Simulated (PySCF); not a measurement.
# LiC (quartet) with other numerical set-ups

Aim: see how much the energy and properties of LiC (quartet) depend on the numerical set-up.

Method: each script names its method and basis; program: PySCF 2.14.0.

1 further run of the same task is left out (it didn't finish).

### 1 The system as given

LiC (quartet): 2 atoms, charge 0, spin multiplicity 4.

Bond lengths: Li1–C2 1.995 Å.

### 2 Base script

Input file input.py:

```python
from pyscf import gto, scf

mol = gto.M(
    atom='Li 0 0 0; C 0 0 1.995',
    basis='crenbl',
    ecp={'Li': 'crenbl', 'C': 'crenbl'},
    charge=0,
    spin=3,
    verbose=4,
)
mf = scf.UHF(mol)
mf.kernel()
mf.stability(internal=True, external=True)
mf.dip_moment()
print('orbital energies (hartree):', [e[max(0, n-3):n+3].round(4) for e, n in zip(mf.mo_energy, mol.nelec)])
```

The run is started by

```sh
> OMP_NUM_THREADS=1 python input.py
```

Its log is not repeated here.

In short: E(SCF) = -5.575341 Eh, 11 cycles, ⟨S²⟩ = 3.757, μ = 7.10 D, internal stable; real -> complex stable; UHF/UKS -> GHF/GKS stable.

The bond length is a typed value, not an optimised one. The quartet is typed in the script; nothing here shows that it is the ground state.

### 3 Jorge-dzp (core potential off)

Variant 1 changes basis set: crenbl → jorge-dzp; core potential: on → off. The core potential changes with it: totals don't compare.

Edit input.py of step 2 so:

```diff
@@ -4,4 +4,3 @@
     atom='Li 0 0 0; C 0 0 1.995',
-    basis='crenbl',
-    ecp={'Li': 'crenbl', 'C': 'crenbl'},
+    basis='jorge-dzp',
     charge=0,
```

The run is started by

```sh
> OMP_NUM_THREADS=1 python input.py
```

Standard output:

```text
PySCF version 2.14.0

[INPUT] verbose = 4
[INPUT] num. atoms = 2
[INPUT] num. electrons = 9
[INPUT] charge = 0
[INPUT] spin (= nelec alpha-beta = 2S) = 3
[INPUT] symmetry False subgroup None
[INPUT] Mole.unit = angstrom
[INPUT] Symbol           X                Y                Z      unit          X                Y                Z       unit  Magmom
[INPUT]  1 Li     0.000000000000   0.000000000000   0.000000000000 AA    0.000000000000   0.000000000000   0.000000000000 Bohr   0.0
[INPUT]  2 C      0.000000000000   0.000000000000   1.995000000000 AA    0.000000000000   0.000000000000   3.770003618507 Bohr   0.0

nuclear repulsion = 4.77453122634586
number of shells = 14
number of NR pGTOs = 58
number of NR cGTOs = 30
basis = jorge-dzp
ecp = {}

******** <class 'pyscf.scf.uhf.UHF'> ********
method = UHF
initial guess = minao
damping factor = 0
level_shift factor = 0
DIIS = <class 'pyscf.scf.diis.CDIIS'>
diis_start_cycle = 1
diis_space = 8
diis_damp = 0
SCF conv_tol = 1e-09
SCF conv_tol_grad = None
SCF max_cycles = 50
direct_scf = True
direct_scf_tol = 1e-13
number electrons alpha = 6  beta = 3
Set gradient conv threshold to 3.16228e-05
init E= -44.7719700849387
[... the frontier-level lines of each cycle are left out ...]

cycle= 1 E= -45.1435641255916  delta_E= -0.372  |g|= 0.14  |ddm|= 0.918
cycle= 2 E= -45.1771296897269  delta_E= -0.0336  |g|= 0.0744  |ddm|= 0.313
cycle= 3 E= -45.1828817063542  delta_E= -0.00575  |g|= 0.0334  |ddm|= 0.104
cycle= 4 E= -45.1863523880721  delta_E= -0.00347  |g|= 0.0125  |ddm|= 0.118
cycle= 5 E= -45.1869235988065  delta_E= -0.000571  |g|= 0.00435  |ddm|= 0.0545
cycle= 6 E= -45.1869835525368  delta_E= -6e-05  |g|= 0.0013  |ddm|= 0.02
cycle= 7 E= -45.1869890698245  delta_E= -5.52e-06  |g|= 0.000622  |ddm|= 0.00413
cycle= 8 E= -45.1869905095846  delta_E= -1.44e-06  |g|= 0.000173  |ddm|= 0.00241
cycle= 9 E= -45.1869906109904  delta_E= -1.01e-07  |g|= 2.92e-05  |ddm|= 0.000835
cycle= 10 E= -45.1869906135823  delta_E= -2.59e-09  |g|= 6.07e-06  |ddm|= 0.000145
cycle= 11 E= -45.1869906136692  delta_E= -8.69e-11  |g|= 1.6e-06  |ddm|= 2.4e-05
Extra cycle  E= -45.1869906136758  delta_E= -6.59e-12  |g|= 8.89e-07  |ddm|= 4.15e-06
converged SCF energy = -45.1869906136758  <S^2> = 3.7550212  2S+1 = 4.0025098
uhf_internal: lowest eigs of H = [0.26179559 0.26180588 0.29971755]
<class 'pyscf.scf.uhf.UHF'> wavefunction is stable in the internal stability analysis
uhf_real2complex: lowest eigs of H = [0.13653808 0.13654887 0.16446204]
<class 'pyscf.scf.uhf.UHF'> wavefunction is stable in the real -> complex stability analysis
uhf_external: lowest eigs of H = [1.11342011e-05 5.37644755e-02 5.38147161e-02]
<class 'pyscf.scf.uhf.UHF'> wavefunction is stable in the UHF/UKS -> GHF/GKS stability analysis
Dipole moment(X, Y, Z, Debye): -0.00000,  0.00000, -7.06673
orbital energies (hartree): [array([-0.3344, -0.3075, -0.3075, -0.0098,  0.0414,  0.0414]), array([-1.1132e+01, -2.4860e+00, -4.4660e-01, -9.2000e-03,  3.4500e-02,
        3.4500e-02])]
```

Run time: 0.99 s. Hardware: 1 thread of Intel Xeon Platinum 8375C at 2.90GHz, shared host.

Result: E(SCF) = -45.186991 Eh, 11 cycles, ⟨S²⟩ = 3.755, μ = 7.07 D, internal stable; real -> complex stable; UHF/UKS -> GHF/GKS stable.

### 4 Cartesian functions on

Variant 2 changes Cartesian functions: off → on.

Edit input.py of step 2 so:

```diff
@@ -8,2 +8,3 @@
     spin=3,
+    cart=True,
     verbose=4,
```

The run is started by

```sh
> OMP_NUM_THREADS=1 python input.py
```

Standard output:

```text
[... 4 set-up lines left out, the same as in an earlier log ...]
[INPUT] num. electrons = 5
[... 4 set-up lines left out, the same as in an earlier log ...]
[INPUT] Cartesian GTO integrals (6d 10f)
[... 4 set-up lines left out, the same as in an earlier log ...]
nuclear repulsion = 1.06100693918797
number of shells = 16
number of NR pGTOs = 32
number of NR cGTOs = 32
basis = crenbl
ecp = {'Li': 'crenbl', 'C': 'crenbl'}
[... 15 set-up lines left out, the same as in an earlier log ...]
number electrons alpha = 4  beta = 1
[... 1 set-up line left out, the same as in an earlier log ...]
init E= -2.67231138593847
[... the frontier-level lines of each cycle are left out ...]

cycle= 1 E= -5.5401428420757  delta_E= -2.87  |g|= 0.201  |ddm|= 0.987
cycle= 2 E= -5.56735029490624  delta_E= -0.0272  |g|= 0.0616  |ddm|= 0.271
cycle= 3 E= -5.57249821117217  delta_E= -0.00515  |g|= 0.0271  |ddm|= 0.0904
cycle= 4 E= -5.57474520927932  delta_E= -0.00225  |g|= 0.0123  |ddm|= 0.079
cycle= 5 E= -5.57530998802481  delta_E= -0.000565  |g|= 0.00309  |ddm|= 0.0563
cycle= 6 E= -5.5753403957123  delta_E= -3.04e-05  |g|= 0.000578  |ddm|= 0.0167
cycle= 7 E= -5.57534100585085  delta_E= -6.1e-07  |g|= 0.000174  |ddm|= 0.00134
cycle= 8 E= -5.57534109166832  delta_E= -8.58e-08  |g|= 6.72e-05  |ddm|= 0.000409
cycle= 9 E= -5.57534110977348  delta_E= -1.81e-08  |g|= 2.08e-05  |ddm|= 0.000212
cycle= 10 E= -5.57534111138961  delta_E= -1.62e-09  |g|= 3.51e-06  |ddm|= 7.34e-05
cycle= 11 E= -5.57534111142543  delta_E= -3.58e-11  |g|= 8.15e-07  |ddm|= 1.17e-05
Extra cycle  E= -5.57534111142669  delta_E= -1.26e-12  |g|= 4.29e-07  |ddm|= 1.93e-06
converged SCF energy = -5.57534111142669  <S^2> = 3.7571027  2S+1 = 4.0035498
uhf_internal: lowest eigs of H = [0.26486321 0.26491986 0.30353598]
<class 'pyscf.scf.uhf.UHF'> wavefunction is stable in the internal stability analysis
uhf_real2complex: lowest eigs of H = [0.13685808 0.13686105 0.16410439]
<class 'pyscf.scf.uhf.UHF'> wavefunction is stable in the real -> complex stability analysis
uhf_external: lowest eigs of H = [5.50915703e-06 6.71717805e-02 7.62759848e-02]
<class 'pyscf.scf.uhf.UHF'> wavefunction is stable in the UHF/UKS -> GHF/GKS stability analysis
Dipole moment(X, Y, Z, Debye):  0.00000,  0.00000, -7.09603
orbital energies (hartree): [array([-0.3344, -0.3066, -0.3066, -0.0099,  0.0465,  0.0465]), array([-0.4382, -0.0088,  0.0381,  0.0381])]
```

Wall time 0.97 s (1 thread of Intel Xeon Platinum 8375C at 2.90GHz, shared host).

Outcome: E(SCF) = -5.575341 Eh (no change), 11 cycles, ⟨S²⟩ = 3.757, μ = 7.10 D, internal stable; real -> complex stable; UHF/UKS -> GHF/GKS stable.

### 5 Def2-tzvpp (core potential off)

Variant 3 changes basis set: crenbl → def2-tzvpp; core potential: on → off. The core potential changes with it: totals don't compare.

Edit input.py of step 2 so:

```diff
@@ -4,4 +4,3 @@
     atom='Li 0 0 0; C 0 0 1.995',
-    basis='crenbl',
-    ecp={'Li': 'crenbl', 'C': 'crenbl'},
+    basis='def2-tzvpp',
     charge=0,
```

The run is started by

```sh
> OMP_NUM_THREADS=1 python input.py
```

Standard output:

```text
[... 14 set-up lines left out, the same as in an earlier log ...]
number of shells = 20
number of NR pGTOs = 71
number of NR cGTOs = 50
basis = def2-tzvpp
[... 18 set-up lines left out, the same as in an earlier log ...]
init E= -44.7754480998439
[... the frontier-level lines of each cycle are left out ...]

cycle= 1 E= -45.1539618337009  delta_E= -0.379  |g|= 0.14  |ddm|= 0.77
cycle= 2 E= -45.1848828073794  delta_E= -0.0309  |g|= 0.0742  |ddm|= 0.259
cycle= 3 E= -45.1902798249679  delta_E= -0.0054  |g|= 0.033  |ddm|= 0.0841
cycle= 4 E= -45.1935313589863  delta_E= -0.00325  |g|= 0.0122  |ddm|= 0.101
cycle= 5 E= -45.1940524984474  delta_E= -0.000521  |g|= 0.00487  |ddm|= 0.0392
cycle= 6 E= -45.1941287001374  delta_E= -7.62e-05  |g|= 0.00167  |ddm|= 0.0149
cycle= 7 E= -45.1941380519714  delta_E= -9.35e-06  |g|= 0.000797  |ddm|= 0.00356
cycle= 8 E= -45.1941404998791  delta_E= -2.45e-06  |g|= 0.000257  |ddm|= 0.00229
cycle= 9 E= -45.1941407285056  delta_E= -2.29e-07  |g|= 4.51e-05  |ddm|= 0.000884
cycle= 10 E= -45.1941407345442  delta_E= -6.04e-09  |g|= 9.84e-06  |ddm|= 0.000148
cycle= 11 E= -45.1941407347754  delta_E= -2.31e-10  |g|= 3.17e-06  |ddm|= 2.82e-05
Extra cycle  E= -45.1941407347991  delta_E= -2.38e-11  |g|= 1.87e-06  |ddm|= 6.51e-06
converged SCF energy = -45.1941407347991  <S^2> = 3.755361  2S+1 = 4.0026796
uhf_internal: lowest eigs of H = [0.26410983 0.26412283 0.3014308 ]
<class 'pyscf.scf.uhf.UHF'> wavefunction is stable in the internal stability analysis
uhf_real2complex: lowest eigs of H = [0.137363   0.13737134 0.16606298]
<class 'pyscf.scf.uhf.UHF'> wavefunction is stable in the real -> complex stability analysis
uhf_external: lowest eigs of H = [6.00579276e-06 4.84403474e-02 4.84823332e-02]
<class 'pyscf.scf.uhf.UHF'> wavefunction is stable in the UHF/UKS -> GHF/GKS stability analysis
Dipole moment(X, Y, Z, Debye):  0.00000, -0.00000, -7.07491
orbital energies (hartree): [array([-0.3355, -0.3064, -0.3064, -0.0047,  0.0893,  0.0893]), array([-1.11323e+01, -2.47570e+00, -4.44600e-01, -2.90000e-03,
        7.78000e-02,  7.78000e-02])]
```

Wall time 1.7 s (1 thread of Intel Xeon Platinum 8375C at 2.90GHz, shared host).

This run: E(SCF) = -45.194141 Eh, 11 cycles, ⟨S²⟩ = 3.755, μ = 7.07 D, internal stable; real -> complex stable; UHF/UKS -> GHF/GKS stable.

### 6 6-311g** (core potential off)

Variant 4 changes basis set: crenbl → 6-311g**; core potential: on → off. The core potential changes with it: totals don't compare.

Edit input.py of step 2 so:

```diff
@@ -4,4 +4,3 @@
     atom='Li 0 0 0; C 0 0 1.995',
-    basis='crenbl',
-    ecp={'Li': 'crenbl', 'C': 'crenbl'},
+    basis='6-311g**',
     charge=0,
```

The run is started by

```sh
> OMP_NUM_THREADS=1 python input.py
```

Standard output:

```text
[... 15 set-up lines left out, the same as in an earlier log ...]
number of NR pGTOs = 62
number of NR cGTOs = 36
basis = 6-311g**
[... 18 set-up lines left out, the same as in an earlier log ...]
init E= -44.7710932419709
[... the frontier-level lines of each cycle are left out ...]

cycle= 1 E= -45.1471532653121  delta_E= -0.376  |g|= 0.141  |ddm|= 0.825
cycle= 2 E= -45.1805517132435  delta_E= -0.0334  |g|= 0.075  |ddm|= 0.254
cycle= 3 E= -45.1862680168606  delta_E= -0.00572  |g|= 0.0332  |ddm|= 0.0906
cycle= 4 E= -45.1895860559987  delta_E= -0.00332  |g|= 0.0124  |ddm|= 0.0987
cycle= 5 E= -45.1901206514026  delta_E= -0.000535  |g|= 0.005  |ddm|= 0.0469
cycle= 6 E= -45.1902039508973  delta_E= -8.33e-05  |g|= 0.00149  |ddm|= 0.022
cycle= 7 E= -45.1902110433527  delta_E= -7.09e-06  |g|= 0.0007  |ddm|= 0.00377
cycle= 8 E= -45.190212897386  delta_E= -1.85e-06  |g|= 0.000237  |ddm|= 0.00205
cycle= 9 E= -45.1902130842283  delta_E= -1.87e-07  |g|= 4.18e-05  |ddm|= 0.000851
cycle= 10 E= -45.1902130893661  delta_E= -5.14e-09  |g|= 7.76e-06  |ddm|= 0.000147
cycle= 11 E= -45.1902130894888  delta_E= -1.23e-10  |g|= 1.94e-06  |ddm|= 2.29e-05
Extra cycle  E= -45.1902130894976  delta_E= -8.81e-12  |g|= 1.09e-06  |ddm|= 4.32e-06
converged SCF energy = -45.1902130894976  <S^2> = 3.755062  2S+1 = 4.0025302
uhf_internal: lowest eigs of H = [0.26257317 0.26258464 0.2986336 ]
<class 'pyscf.scf.uhf.UHF'> wavefunction is stable in the internal stability analysis
uhf_real2complex: lowest eigs of H = [0.13663262 0.13664585 0.16371685]
<class 'pyscf.scf.uhf.UHF'> wavefunction is stable in the real -> complex stability analysis
uhf_external: lowest eigs of H = [4.57440736e-06 5.19058098e-02 5.24766639e-02]
<class 'pyscf.scf.uhf.UHF'> wavefunction is stable in the UHF/UKS -> GHF/GKS stability analysis
Dipole moment(X, Y, Z, Debye): -0.00000, -0.00000, -6.92118
orbital energies (hartree): [array([-0.3325, -0.305 , -0.305 , -0.0095,  0.0482,  0.0482]), array([-1.11264e+01, -2.47300e+00, -4.41900e-01, -8.50000e-03,
        3.93000e-02,  3.93000e-02])]
```

Run time: 1 s. Hardware: 1 thread of Intel Xeon Platinum 8375C at 2.90GHz, shared host.

Result: E(SCF) = -45.190213 Eh, 11 cycles, ⟨S²⟩ = 3.755, μ = 6.92 D, internal stable; real -> complex stable; UHF/UKS -> GHF/GKS stable.

### 7 Side by side

```
                            run  E(SCF) (hartree)  from base (eV)  cycles  gap, α spin (eV)  SCF dipole (D)  functions  after the SCF
                           base         -5.575341               0      11              8.07            7.10         32         stable
 jorge-dzp (core potential off)        -45.186991  not comparable      11              8.10            7.07         30         stable
         Cartesian functions on         -5.575341          0.0000      11              8.07            7.10         32         stable
def2-tzvpp (core potential off)        -45.194141  not comparable      11              8.21            7.07         50         stable
  6-311g** (core potential off)        -45.190213  not comparable      11              8.04            6.92         36         stable
```

Wall time on 1 thread of Intel Xeon Platinum 8375C at 2.90GHz, shared host, start-up included: base 1.1 s; jorge-dzp (core potential off) 0.99 s; Cartesian functions on 0.97 s; def2-tzvpp (core potential off) 1.7 s; 6-311g** (core potential off) 1 s.

What this shows: No change of the SCF energy comes from Cartesian functions on. The basis has no d shells, so the Cartesian switch can't act.
